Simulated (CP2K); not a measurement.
# BPH6 (SMILES [BH3-][PH3+]) at Pade/SZV-MOLOPT-SR-GTH (core potential)

What is the energy change on altering one bond length of BPH6 at Pade/SZV-MOLOPT-SR-GTH (core potential)? 

The calculation is run with CP2K 2026.2.

### 1 The system as given

BPH6 has 8 atoms, charge 0, and is taken as a singlet. SMILES: `[BH3-][PH3+]`. The coordinates come from a PBE0-D4/def2-TZVP relaxation.

Bond lengths: B1–P2 1.910 Å, B1–H3 1.209 Å, B1–H4 1.209 Å, B1–H5 1.209 Å, P2–H6 1.408 Å, P2–H7 1.409 Å, P2–H8 1.408 Å. Some angles: B1–P2–H6 118.0°, B1–P2–H7 118.1°, B1–P2–H8 118.0°, P2–B1–H3 103.8°, P2–B1–H4 103.8°, P2–B1–H5 103.8°, H6–P2–H7 99.7°, H6–P2–H8 99.7°, H7–P2–H8 99.7°, H3–B1–H4 114.5°.

### 2 The energy at Pade/SZV-MOLOPT-SR-GTH (core potential)

gas.inp

```
&FORCE_EVAL
  METHOD QS
  &DFT
    BASIS_SET_FILE_NAME BASIS_MOLOPT
    POTENTIAL_FILE_NAME GTH_POTENTIALS
    &QS
      METHOD GPW
      EPS_DEFAULT 1.0E-10
    &END
    &MGRID
      CUTOFF 400
      REL_CUTOFF 50
      NGRIDS 4
    &END
    &POISSON
      PERIODIC NONE
      POISSON_SOLVER WAVELET
    &END
    ! self-consistent field
    &SCF
      SCF_GUESS ATOMIC
      EPS_SCF 1.0E-06
      MAX_SCF 40
      &OT
        MINIMIZER DIIS
        PRECONDITIONER FULL_SINGLE_INVERSE
      &END
      &OUTER_SCF
        EPS_SCF 1.0E-06
        MAX_SCF 5
      &END
    &END
    &XC
      &XC_FUNCTIONAL PADE
      &END
    &END
    ! extra output
    &PRINT
      &MOMENTS
        PERIODIC F
        REFERENCE COM
        MAX_MOMENT 1
      &END
      &MO_CUBES
        NLUMO 3
        NHOMO -1
        WRITE_CUBE F
      &END
      &HIRSHFELD OFF
      &END
    &END
  &END
  ! atoms, cell and kinds
  &SUBSYS
    &CELL
      ABC 13.5 13.5 13.5
      PERIODIC NONE
    &END
    &COORD
      B     -0.556100     0.227200    -0.914000
      P      0.433900    -0.181600     0.667700
      H     -1.693400     0.343100    -0.520100
      H     -0.367800    -0.730200    -1.628000
      H     -0.055500     1.254200    -1.309900
      H      0.418800     0.755700     1.718800
      H      1.823100    -0.380300     0.547100
      H      0.089200    -1.345200     1.382600
    &END
    &TOPOLOGY
      &CENTER_COORDINATES
      &END
    &END
    &KIND B
      BASIS_SET SZV-MOLOPT-SR-GTH-q3
      POTENTIAL GTH-PADE-q3
    &END
    &KIND P
      BASIS_SET SZV-MOLOPT-SR-GTH-q5
      POTENTIAL GTH-PADE-q5
    &END
    &KIND H
      BASIS_SET SZV-MOLOPT-SR-GTH-q1
      POTENTIAL GTH-PADE-q1
    &END
  &END
&END
&GLOBAL
  PROJECT gas
  RUN_TYPE ENERGY
  PRINT_LEVEL MEDIUM
&END
```

Started as:

```sh
OMP_NUM_THREADS=1 cp2k.psmp gas.inp > gas.out
```

The log of the run:

```text
CP2K| version string:                                       CP2K version 2026.2
[...]
 GLOBAL| Method name                                                        CP2K
[...]
 GLOBAL| Run type                                                         ENERGY
[...]
 DFT| Spin restricted Kohn-Sham (RKS) calculation                            RKS
 DFT| Multiplicity                                                             1
[...]
 DFT| Charge                                                                   0
[...]
 FUNCTIONAL| PADE:
 QS| Method:                                                                 GPW
[...]
 QS| Density cutoff [a.u.]:                                                200.0
[...]
 QS| Relative density cutoff [a.u.]:                                        25.0
[...]
                             - Atoms:                                          8
[...]
                             - Spherical basis functions:                     14
[...]
 Number of electrons:                                                         14
[...]
     1 OT DIIS     0.80E-01    3.6     0.28549294       -11.0731656828 -1.11E+01
[...]
    29 OT DIIS     0.80E-01    2.9     0.00000097       -12.7783809896 -6.06E-11
  *** SCF run converged in    29 steps ***
[...]
  Overlap energy of the core charge distribution:               0.00000695789521
  Self energy of the core charge distribution:                -30.71454535124022
  Core Hamiltonian energy:                                      8.71737820750504
  Hartree energy:                                              13.98445112839801
  Exchange-correlation energy:                                 -4.76567193212414
  Total energy:                                               -12.77838098956609
[...]
                     Mulliken Population Analysis
 #  Atom  Element  Kind  Atomic population                           Net charge
       1     B        1          3.515571                             -0.515571
       2     P        2          5.060534                             -0.060534
       3     H        3          0.952983                              0.047017
       4     H        3          0.952971                              0.047029
       5     H        3          0.952985                              0.047015
       6     H        3          0.854986                              0.145014
       7     H        3          0.854985                              0.145015
       8     H        3          0.854985                              0.145015
 # Total charge                             14.000000                 -0.000000
[...]
  Dipole moment [Debye]
    X=  0.2665616E+01 Y= -0.1100587E+01 Z=  0.4259451E+01  Total=      5.1439015
[...]
 HOMO - LUMO gap [eV] :    9.271352
 ENERGY| Total FORCE_EVAL ( QS ) energy [hartree]            -12.778380989566093
[...]
```

It took 87 s on 1 thread of Arm Neoverse V1, shared host; peak memory 1.7 GiB.

### 3 The distorted shape at the same level

molecule.inp

```
&GLOBAL
 PROJECT_NAME molecule
 RUN_TYPE ENERGY
 PRINT_LEVEL MEDIUM
&END GLOBAL

&FORCE_EVAL
 METHOD QUICKSTEP
 &DFT
  BASIS_SET_FILE_NAME BASIS_MOLOPT
  POTENTIAL_FILE_NAME GTH_POTENTIALS
  &QS
   METHOD GPW
   EPS_DEFAULT 1.0E-10
  &END QS
  &MGRID
   CUTOFF 400
   REL_CUTOFF 50
   NGRIDS 4
  &END MGRID
  # cluster boundary conditions
  &POISSON
   PERIODIC NONE
   POISSON_SOLVER WAVELET
  &END POISSON
  # SCF settings
  &SCF
   SCF_GUESS ATOMIC
   EPS_SCF 1.0E-06
   MAX_SCF 150
   ADDED_MOS 10
   &DIAGONALIZATION
    ALGORITHM STANDARD
   &END DIAGONALIZATION
   &MIXING
    METHOD PULAY_MIXING
    ALPHA 0.2
    NBUFFER 4
   &END MIXING
  &END SCF
  # functional
  &XC
   &XC_FUNCTIONAL PADE
   &END XC_FUNCTIONAL
  &END XC
  &PRINT
   &MOMENTS
    PERIODIC F
    REFERENCE COM
    MAX_MOMENT 1
   &END MOMENTS
   &MO ON
    ENERGIES T
    OCCUPATION_NUMBERS T
    NDIGITS 6
    &EACH
     QS_SCF 0
    &END EACH
    ADD_LAST NUMERIC
   &END MO
   &HIRSHFELD OFF
   &END HIRSHFELD
  &END PRINT
 &END DFT
 &SUBSYS
  # box in angstrom
  &CELL
   ABC 13.5 13.5 13.5
   PERIODIC NONE
  &END CELL
  &COORD
   SCALED T
   B    0.45400370   0.50878911   0.42893333
   P    0.52733704   0.47850763   0.54609630
   H    0.36975926   0.51737430   0.45811111
   H    0.46795185   0.43787059   0.37604444
   H    0.50220941   0.60768496   0.39080978
   H    0.52621852   0.54793726   0.62395556
   H    0.63024074   0.46378911   0.53716296
   H    0.50180370   0.39231504   0.59905185
  &END COORD
  &KIND B
   BASIS_SET SZV-MOLOPT-SR-GTH-q3
   POTENTIAL GTH-PADE-q3
  &END KIND
  &KIND P
   BASIS_SET SZV-MOLOPT-SR-GTH-q5
   POTENTIAL GTH-PADE-q5
  &END KIND
  &KIND H
   BASIS_SET SZV-MOLOPT-SR-GTH-q1
   POTENTIAL GTH-PADE-q1
  &END KIND
 &END SUBSYS
&END FORCE_EVAL
```

Started as:

```sh
OMP_NUM_THREADS=1 cp2k.psmp molecule.inp > molecule.out
```

The log of the run, cut to the lines that bear on the results:

```text
CP2K| version string:                                       CP2K version 2026.2
[...]
 GLOBAL| Method name                                                        CP2K
[...]
 GLOBAL| Run type                                                         ENERGY
[...]
 DFT| Spin restricted Kohn-Sham (RKS) calculation                            RKS
 DFT| Multiplicity                                                             1
[...]
 DFT| Charge                                                                   0
[...]
 FUNCTIONAL| PADE:
 QS| Method:                                                                 GPW
[...]
 QS| Density cutoff [a.u.]:                                                200.0
[...]
 QS| Relative density cutoff [a.u.]:                                        25.0
[...]
                             - Atoms:                                          8
[...]
                             - Spherical basis functions:                     14
[...]
 Number of electrons:                                                         14
[...]
     1 NoMix/Diag. 0.20E+00    3.6     1.21541806       -11.9271640596 -1.19E+01
[...]
    18 Pulay/Diag. 0.20E+00    3.2     0.00000071       -12.7288499251 -1.60E-06
  *** SCF run converged in    18 steps ***
[...]
  Overlap energy of the core charge distribution:               0.00000468279194
  Self energy of the core charge distribution:                -30.71454535124022
  Core Hamiltonian energy:                                      8.64580226450141
  Hartree energy:                                              14.05417397230181
  Exchange-correlation energy:                                 -4.71428549349192
  Total energy:                                               -12.72884992513700
[...]
                     Mulliken Population Analysis
 #  Atom  Element  Kind  Atomic population                           Net charge
       1     B        1          3.469819                             -0.469819
       2     P        2          5.067377                             -0.067377
       3     H        3          0.953758                              0.046242
       4     H        3          0.953745                              0.046255
[...]
  Dipole moment [Debye]
    X=  0.2589647E+01 Y= -0.1199390E+01 Z=  0.4264234E+01  Total=      5.1311302
 ENERGY| Total FORCE_EVAL ( QS ) energy [hartree]            -12.728849925136998
[...]
```

Wall time 62 s (1 thread of Arm Neoverse V1, shared host); peak memory 2.6 GiB.

### 4 Summary of results

At Pade/SZV-MOLOPT-SR-GTH (core potential):

```
                                                         quantity         value
                                        first shape: total energy  -12.77838 Eh
                                       first shape: dipole moment        5.14 D
                                         first shape: HOMO energy      -5.61 eV
                                         first shape: LUMO energy       3.66 eV
                                       first shape: HOMO–LUMO gap       9.27 eV
                                    distorted shape: total energy  -12.72885 Eh
                                   distorted shape: dipole moment        5.13 D
                                     distorted shape: HOMO energy      -4.48 eV
                                     distorted shape: LUMO energy       3.52 eV
                                   distorted shape: HOMO–LUMO gap       8.00 eV
energy change with the B1–H5 bond stretched from 1.209 to 1.572 Å      1.348 eV
```

In words: With the B1–H5 bond stretched from 1.209 to 1.572 Å the energy rises by 1.35 eV (31 kcal/mol). The first shape isn't relaxed at this level, so the change isn't measured from a minimum. The minimal basis adds a large error of its own.
